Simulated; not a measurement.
Basis-set extrapolation for `F[C@@H]1CC[C@H]1F` (PBE0-D4/def2-TZVP geometry, frozen core). Multiplicity 1, RHF reference.

```
                      def2-TZVPP   def2-QZVPP
                 HF  -353.956926  -353.972387
    MP2 correlation    -1.162298    -1.253148
CCSD(T) correlation    -1.240170      not run
```

Energies in hartree. Use E(X) = E(∞) + A·exp(−7.88·√X) for Hartree–Fock and E(X) = E(∞) + B·X^(−2.97) for correlation, with X = 3 and 4, and add CCSD(T) minus MP2 of the smaller set to the MP2 limit.

Problem. What is the CCSD(T) energy at the basis-set limit?

Solution. HF limit: -353.972387 + (-0.015461) × 0.13774 = -353.97452. MP2 limit: -1.253148 + (-0.090850) × 0.74074 = -1.32044. Higher-order term: -1.240170 − (-1.162298) = -0.07787. Total: -355.37283 hartree, 461.4 kJ/mol below CCSD(T)/def2-TZVPP.

Wall-clock times of runs on this molecule (12 atoms): PBE0-D4/def2-TZVPP single point, 1.1 s; CCSD(T)/def2-TZVPP single point, 78 s. They ran on 4 threads of AMD EPYC 9R45. The hosts were shared with other jobs. The program was a development build.
